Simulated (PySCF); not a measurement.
Metal–ligand bonds in Zn(OCH3)1–Y. All species are isolated molecules in the gas phase. One relaxed conformer stands for each flexible species; it need not be the lowest. Multiplicities are imposed; where one is given, others were not computed. Strings in code marks are SMILES.

Quantity: electronic energy of homolysis of the metal–ligand bond (relaxed doublet parts, no counterpoise, zero-point or spin–orbit term), in kcal/mol.

Level 1: B3LYP-D3(BJ)/def2-TZVP // BP86-D3(BJ)/def2-SVP (PySCF)
Level 2: TPSSh-D3(BJ)/def2-TZVP // BP86-D3(BJ)/def2-SVP (PySCF)

| species | level 1 | level 2 |
|---|---|---|
| Cl: [Zn(OCH3)(Cl)] | 99.1 | 102.3 |
| OCH3: [Zn(OCH3)2] | ___ | 78.8 |
| OH: [Zn(OCH3)(OH)] | 93.6 | ___ |
| N(CH3)2: [Zn(OCH3)(N(CH3)2)] | 62.4 | 63.6 |
| SH: [Zn(OCH3)(SH)] | 80.3 | 83.1 |

Task: What belongs in the gaps?

Result: 
- OCH3: [Zn(OCH3)2], level 1: 77.4
- OH: [Zn(OCH3)(OH)], level 2: 94.6
